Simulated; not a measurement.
Nudged elastic band run: FH$_{4}$OSi

The input (input.yaml):

```yaml
crystal:
  periodic: [false, false, false]
  atoms:
    - { symbol: Si, position_ang: [-0.104706, -0.174184, 0.230044] }
    - { symbol: F, position_ang: [-0.71395, -1.197342, 1.362645] }
    - { symbol: H, position_ang: [1.370111, -0.104588, 0.391471] }
    - { symbol: H, position_ang: [-0.758574, 1.150898, 0.380427] }
    - { symbol: H, position_ang: [-0.45029, -0.771747, -1.089453] }
    - { symbol: O, position_ang: [0.3178, 0.565366, 3.16662] }
    - { symbol: H, position_ang: [-0.173392, -0.269501, 3.016746] }
magnetization:
  spin_polarized: true
  initial_magnetization: 1
basis:
  gaussian: { orbitals: def2-SVP }
hamiltonian:
  xc: pbe0
  dispersion: d4
neb:
  order_check: false
  images: 7
  f_tol: 0.03
  max_iterations: 60
  final_atoms:
    - { symbol: Si, position_ang: [0.0758049, 0.12658591, -0.48963758] }
    - { symbol: F, position_ang: [-0.04688686, -0.04870393, 2.65874545] }
    - { symbol: H, position_ang: [1.50402032, 0.1230317, -0.92736506] }
    - { symbol: H, position_ang: [-0.62690785, 1.36581366, -0.93894247] }
    - { symbol: H, position_ang: [-0.63573417, -1.09788425, -0.96812313] }
    - { symbol: O, position_ang: [-0.12979702, -0.2261639, 4.05528776] }
    - { symbol: H, position_ang: [-0.65350033, -1.04377719, 4.06853503] }
  initial_path:
    images:
      - { positions_ang: [[-0.104706, -0.174184, 0.230044], [-0.71395, -1.197342, 1.362645], [1.370111, -0.104588, 0.391471], [-0.758574, 1.150898, 0.380427], [-0.45029, -0.771747, -1.089453], [0.3178, 0.565366, 3.16662], [-0.173392, -0.269501, 3.016746]] }
      - { positions_ang: [[-0.07209321, -0.11999917, 0.17441524], [-0.53978163, -0.9060483, 1.48336066], [1.38095785, -0.06576169, 0.18200558], [-0.72930133, 1.17778858, 0.17397242], [-0.50253649, -0.85938266, -0.95273888], [0.2250875, 0.40044936, 3.21842172], [-0.2753337, -0.42814412, 3.17906326]] }
      - { positions_ang: [[-0.03948041, -0.06581435, 0.11878648], [-0.36561326, -0.6147546, 1.60407632], [1.3918047, -0.02693538, -0.02745984], [-0.70002865, 1.20467917, -0.03248217], [-0.55478297, -0.94701832, -0.81602476], [0.132375, 0.23553271, 3.27022344], [-0.3772754, -0.58678724, 3.34138052]] }
      - { positions_ang: [[-0.00686762, -0.01162952, 0.06315771], [-0.1914449, -0.3234609, 1.72479199], [1.40265155, 0.01189094, -0.23692526], [-0.67075598, 1.23156975, -0.23893675], [-0.60702946, -1.03465397, -0.67931064], [0.03966249, 0.07061607, 3.32202517], [-0.4792171, -0.74543036, 3.50369778]] }
      - { positions_ang: [[0.02574517, 0.0425553, 0.00752895], [-0.01727653, -0.03216719, 1.84550765], [1.41349841, 0.05071725, -0.44639068], [-0.64148331, 1.25846034, -0.44539134], [-0.65927594, -1.12228963, -0.54259652], [-0.05305001, -0.09430057, 3.37382689], [-0.5811588, -0.90407349, 3.66601505]] }
      - { positions_ang: [[0.03826011, 0.06356296, -0.11676268], [-0.02467911, -0.03630138, 2.0488171], [1.43612889, 0.06879586, -0.56663427], [-0.63783944, 1.28529867, -0.56877912], [-0.6533905, -1.11618829, -0.64897817], [-0.07223676, -0.12726641, 3.54419211], [-0.59924418, -0.93899941, 3.76664504]] }
      - { positions_ang: [[0.05077504, 0.08457061, -0.24105431], [-0.03208169, -0.04043556, 2.25212655], [1.45875937, 0.08687447, -0.68687787], [-0.63419558, 1.312137, -0.6921669], [-0.64750506, -1.11008694, -0.75535983], [-0.09142351, -0.16023224, 3.71455733], [-0.61732956, -0.97392534, 3.86727504]] }
      - { positions_ang: [[0.06328997, 0.10557826, -0.36534595], [-0.03948428, -0.04456975, 2.455436], [1.48138984, 0.10495309, -0.80712146], [-0.63055172, 1.33897533, -0.81555468], [-0.64161961, -1.10398559, -0.86174148], [-0.11061026, -0.19319807, 3.88492254], [-0.63541494, -1.00885127, 3.96790503]] }
      - { positions_ang: [[0.0758049, 0.12658591, -0.48963758], [-0.04688686, -0.04870393, 2.65874545], [1.50402032, 0.1230317, -0.92736506], [-0.62690785, 1.36581366, -0.93894247], [-0.63573417, -1.09788425, -0.96812313], [-0.12979702, -0.2261639, 4.05528776], [-0.65350033, -1.04377719, 4.06853503]] }
```

Launched with:

```bash
$ dft run input.yaml --threads 2 --pin off --max-ram 3072MiB --backend cpu --events-out ev --progress --plain --runs-dir out
```

Output, in part (warnings, iteration lines, the closing report on the highest movable image, with atoms numbered from 0):

```
NEB end point (image 0): max|allowed force component| = 7.484e-3 eV/Å (the criterion of neb.relax_end_points is 1.000e-2)
NEB end point (image 8): max|allowed force component| = 1.523e-2 eV/Å (the criterion of neb.relax_end_points is 1.000e-2)
NEB iter   1: max|band force component| = 1.050e1 eV/Å  barrier→ = 4.2879 eV  barrier← = 0.0439 eV  Δτ_max = 0.1622 Å  (523 SCF iters)
NEB iter   2: max|band force component| = 6.666e0 eV/Å  barrier→ = 4.2536 eV  barrier← = 0.0096 eV  Δτ_max = 0.1959 Å  (373 SCF iters)
NEB iter   3: max|band force component| = 2.237e0 eV/Å  barrier→ = 4.2527 eV  barrier← = 0.0087 eV  Δτ_max = 0.2000 Å  (344 SCF iters)
NEB iter   4: max|band force component| = 3.134e0 eV/Å  barrier→ = 4.2550 eV  barrier← = 0.0110 eV  Δτ_max = 0.0998 Å  (411 SCF iters)
NEB iter   5: max|band force component| = 9.425e-1 eV/Å  barrier→ = 4.2554 eV  barrier← = 0.0114 eV  Δτ_max = 0.1099 Å  (468 SCF iters)
NEB iter   6: max|band force component| = 4.771e-1 eV/Å  barrier→ = 4.2567 eV  barrier← = 0.0127 eV  CI = image 7  Δτ_max = 0.1865 Å  (528 SCF iters)
NEB iter   7: max|band force component| = 6.588e-1 eV/Å  barrier→ = 4.2555 eV  barrier← = 0.0115 eV  CI = image 7  Δτ_max = 0.1000 Å  (464 SCF iters)
NEB iter   8: max|band force component| = 3.313e-1 eV/Å  barrier→ = 4.2566 eV  barrier← = 0.0126 eV  CI = image 7  Δτ_max = 0.1007 Å  (515 SCF iters)
NEB iter   9: max|band force component| = 1.504e-1 eV/Å  barrier→ = 4.2564 eV  barrier← = 0.0124 eV  CI = image 7  Δτ_max = 0.1956 Å  (670 SCF iters)
NEB iter  10: max|band force component| = 1.470e-1 eV/Å  barrier→ = 4.2563 eV  barrier← = 0.0123 eV  CI = image 7  Δτ_max = 0.1948 Å  (604 SCF iters)
NEB iter  11: max|band force component| = 2.008e-1 eV/Å  barrier→ = 4.2562 eV  barrier← = 0.0122 eV  CI = image 7  Δτ_max = 0.0950 Å  (579 SCF iters)
NEB iter  12: max|band force component| = 1.050e-1 eV/Å  barrier→ = 4.2562 eV  barrier← = 0.0122 eV  CI = image 7  Δτ_max = 0.0486 Å  (852 SCF iters)
NEB iter  13: max|band force component| = 1.990e-1 eV/Å  barrier→ = 4.2562 eV  barrier← = 0.0122 eV  CI = image 7  Δτ_max = 0.0130 Å  (761 SCF iters)
NEB iter  14: max|band force component| = 5.047e-2 eV/Å  barrier→ = 4.2562 eV  barrier← = 0.0122 eV  CI = image 7  Δτ_max = 0.0068 Å  (735 SCF iters)
NEB iter  15: max|band force component| = 6.526e-3 eV/Å  barrier→ = 4.2562 eV  barrier← = 0.0122 eV  CI = image 7  Δτ_max = 0.0000 Å  (1227 SCF iters)
Total energy: -12686.66758358 eV, -466.2264343644 hartree
Atom 0 at     0.070181     0.103799    -0.311181 Å, force     0.000314     0.000200     0.003216 eV/Å
Atom 1 at    -0.040524    -0.053582     2.377307 Å, force    -0.000015     0.000190    -0.002656 eV/Å
Atom 2 at     1.490262     0.093237    -0.771691 Å, force     0.000041     0.000036    -0.001257 eV/Å
Atom 3 at    -0.637506     1.344458    -0.745221 Å, force     0.000115    -0.000140    -0.000372 eV/Å
Atom 4 at    -0.655275    -1.120218    -0.766106 Å, force    -0.000278    -0.000357    -0.001217 eV/Å
Atom 5 at    -0.130884    -0.162463     3.819458 Å, force     0.001712     0.003730     0.002324 eV/Å
Atom 6 at    -0.609256    -1.006329     3.855934 Å, force    -0.001889    -0.003658    -0.000039 eV/Å
Dipole moment:    -0.182409    -0.319079     0.080712 e Å
```

The forces met the threshold. Neighbouring images differ by up to 2.9 eV, so the band resolves the path poorly. A vibrational analysis at the climbing image gives 2 clearly imaginary modes (137i, 55i cm⁻¹): a point of higher order. A lower path may pass nearby, or the ends, which weren't checked, may share the extra mode.

Final band (atoms are numbered from 1 in the order of the input):

```json
{"image": "0", "path coordinate (Å)": "0.00", "energy (eV)": "0.00", "Si1–F2 (Å)": "1.64", "F2–O6 (Å)": "2.73"}
{"image": "1", "path coordinate (Å)": "0.63", "energy (eV)": "0.04", "Si1–F2 (Å)": "1.64", "F2–O6 (Å)": "2.78"}
{"image": "2", "path coordinate (Å)": "1.27", "energy (eV)": "0.08", "Si1–F2 (Å)": "1.64", "F2–O6 (Å)": "2.84"}
{"image": "3", "path coordinate (Å)": "1.90", "energy (eV)": "0.10", "Si1–F2 (Å)": "1.64", "F2–O6 (Å)": "2.89"}
{"image": "4", "path coordinate (Å)": "2.53", "energy (eV)": "0.11", "Si1–F2 (Å)": "1.64", "F2–O6 (Å)": "2.90"}
{"image": "5", "path coordinate (Å)": "3.17", "energy (eV)": "0.19", "Si1–F2 (Å)": "1.63", "F2–O6 (Å)": "2.74"}
{"image": "6", "path coordinate (Å)": "3.80", "energy (eV)": "1.40", "Si1–F2 (Å)": "1.90", "F2–O6 (Å)": "2.11"}
{"image": "7", "path coordinate (Å)": "4.43", "energy (eV)": "4.26", "Si1–F2 (Å)": "2.70", "F2–O6 (Å)": "1.45"}
{"image": "8", "path coordinate (Å)": "5.00", "energy (eV)": "4.24", "Si1–F2 (Å)": "3.16", "F2–O6 (Å)": "1.41"}
```

Time of the run: 3.1 min on 2 threads of Intel(R) Xeon(R) 6975P-C (Granite Rapids), with other jobs on the host, peak memory 0.21 GiB.
